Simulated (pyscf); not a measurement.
F–Sn(F)(F)–F + H₂ → HF + F–SnH(F)–F, a four-centre exchange (singlet surface; F–Sn, H–H broken, F–H, H–Sn formed). Optimised with ωB97X-D3(BJ)/def2-SVP in PySCF. Energies in kJ/mol from the separated reactants.

Small-basis levels: PySCF, no dispersion term, spherical d functions. 

In single points MP2/6-31G*+LANL2DZ puts the saddle at 205.5 kJ/mol and the reaction energy at +105.1 kJ/mol. Should these be trusted to within a few kcal/mol? Compare with ωB97M-D3(BJ)/def2-TZVP.

ωB97M-D3(BJ)/def2-TZVP gives ΔE‡ = 126.0 kJ/mol and ΔE = +1.6 kJ/mol. MP2/6-31G*+LANL2DZ lies 79.6 kJ/mol over it in the barrier and 103.5 kJ/mol over it in the reaction energy, so on this step it does not hold to within 12.6 kJ/mol. ωB97M-D3(BJ)/def2-TZVP has limits of its own. On the product side the descent ends in a bound adduct (not fully relaxed), 34.2 kJ/mol under the separated species and 153.3 kJ/mol under the saddle at ωB97X-D3(BJ)/def2-TZVP. One saddle was located; it need not be the lowest between these sides. Sn carries the def2 core potential at the def2 levels and the LANL2DZ one at the MP2 level, without spin-orbit coupling.
